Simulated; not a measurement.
# Molecular dynamics of CH5Al

The input (input.yaml):

```yaml
crystal:
  periodic: [false, false, false]
  atoms:
    - { symbol: Al, position_ang: [0.1119, 0.3174, 1.6572] }
    - { symbol: C, position_ang: [0.1954, -0.2623, -0.5671] }
    - { symbol: H, position_ang: [0.7987, 0.9067, -0.1306] }
    - { symbol: H, position_ang: [-1.3586, 0.7033, 1.0925] }
    - { symbol: H, position_ang: [0.9311, -0.695, -1.2401] }
    - { symbol: H, position_ang: [0.0403, -0.9348, 0.2877] }
    - { symbol: H, position_ang: [-0.7188, -0.0354, -1.0998] }
magnetization:
  spin_polarized: true
basis:
  gaussian: { orbitals: def2-SVP }
hamiltonian:
  xc: { name: BHLYP }
  dispersion: d4
md:
  timestep: 0.5
  n_steps: 150
  ensemble: nve
  temperature: 300.0
  initial_velocities: maxwell_boltzmann
  seed: 866661
```

Command:

```bash
$ dft run input.yaml --threads 1 --pin off --max-ram 2048MiB --backend cpu --events-out ev --progress --plain --runs-dir out
```

It starts from a rough guess of a transition structure, not a stationary point.

Output, in part (step lines, the closing report, with atoms numbered from 0):

```
md step     0: t =     0.00 fs  T =   300.0 K  F+E_penalty+E_count = -7708.88101778 eV  E_kin = 0.193890 eV  conserved = -7708.68712778 eV  (48 SCF iters)
md step     1: t =     0.50 fs  T =   360.6 K  F+E_penalty+E_count = -7708.92009376 eV  E_kin = 0.233038 eV  conserved = -7708.68705533 eV  (30 SCF iters)
[... lines left out ...]
Total energy: -7709.91631634 eV, -283.3341986565 hartree
Atom 0 at     0.051158     0.581675     2.517985 Å, force     0.001033    -0.007160    -0.027661 eV/Å
Atom 1 at     0.323191    -0.667899    -2.057945 Å, force    -2.900280     1.086414    -0.757929 eV/Å
Atom 2 at     0.971256    -0.027893    -1.644148 Å, force     2.771079     2.319776     2.321441 eV/Å
Atom 3 at    -1.457430     0.330722     1.898909 Å, force     0.001076    -0.001054     0.000199 eV/Å
Atom 4 at     0.816671    -1.158609    -2.787176 Å, force     1.506314    -1.503211    -3.220121 eV/Å
Atom 5 at    -0.042296    -1.399000    -1.444282 Å, force    -0.990490    -1.762740     2.287320 eV/Å
Atom 6 at    -0.492309    -0.041383    -2.390172 Å, force    -0.388731    -0.132026    -0.603249 eV/Å
Dipole moment:    -0.008560    -0.007679    -0.016594 e Å
```

The steps, from the saved trajectory:

| time (fs) | T (K) | potential energy less start (eV) | conserved less start (meV/atom) |
| --- | --- | --- | --- |
| 0 | 300 | 0.000 | 0.00 |
| 2.5 | 1134 | -0.542 | -0.39 |
| 5 | 818 | -0.340 | -0.73 |
| 7.5 | 1482 | -0.779 | -2.12 |
| 10 | 927 | -0.406 | -0.11 |
| 12.5 | 852 | -0.356 | 0.07 |
| 15 | 2021 | -1.122 | -1.34 |
| 17.5 | 923 | -0.393 | 1.36 |
| 20 | 2062 | -1.147 | -1.20 |
| 22.5 | 1332 | -0.667 | -0.01 |
| 25 | 1637 | -0.865 | -0.08 |
| 27.5 | 2300 | -1.306 | -2.00 |
| 30 | 1701 | -0.911 | -0.77 |
| 32.5 | 2032 | -1.123 | -0.46 |
| 35 | 1463 | -0.752 | 0.02 |
| 37.5 | 2253 | -1.268 | -0.75 |
| 40 | 1652 | -0.871 | 0.36 |
| 42.5 | 2296 | -1.300 | -1.35 |
| 45 | 1726 | -0.924 | -0.25 |
| 47.5 | 1642 | -0.867 | 0.06 |
| 50 | 2466 | -1.413 | -1.91 |
| 52.5 | 1714 | -0.915 | -0.25 |
| 55 | 2231 | -1.254 | -0.86 |
| 57.5 | 1383 | -0.699 | 0.20 |
| 60 | 2265 | -1.276 | -0.93 |
| 62.5 | 1623 | -0.851 | 0.52 |
| 65 | 2367 | -1.346 | -1.38 |
| 67.5 | 1608 | -0.846 | -0.07 |
| 70 | 1675 | -0.889 | -0.04 |
| 72.5 | 2219 | -1.252 | -1.67 |
| 75 | 1894 | -1.035 | -0.72 |

All steps were run. The conserved energy stayed within 2.2 meV per atom of its start (net change -0.72 meV per atom), so the integration is sound. The kinetic energy rose, since the run started high on the potential surface and went downhill. It ends in pieces (AlH + CH4), so much of that is their flight and rotation, not heat. A run of 0.075 ps of so small a system gives no equilibrium averages. The orbitals were unrestricted but ended closed-shell.

The planned step would form C2–H3 and break Al1–C2, Al1–H3. These pairs go: C2–H3 1.39 → 1.00 Å, Al1–C2 2.30 → 4.75 Å, Al1–H3 2.00 → 4.31 Å. In the last frame they stand as after the step (other bonds may differ from the relaxed reactants and products). Also parted: Al1–H6 1.86 → 4.43 Å. It ends as AlH + CH4. Pairs count as bonded within 1.25 times the sum of covalent radii (0.12 Å more for H–H).

Last frame:

```xyz
7
Properties=species:S:1:pos:R:3
Al 0.051 0.582 2.518
C 0.323 -0.668 -2.058
H 0.971 -0.028 -1.644
H -1.457 0.331 1.899
H 0.817 -1.159 -2.787
H -0.042 -1.399 -1.444
H -0.492 -0.041 -2.390
```

Run time: 4.5 min on 1 thread of Arm Neoverse V2 (shared host), peak memory 0.12 GiB.
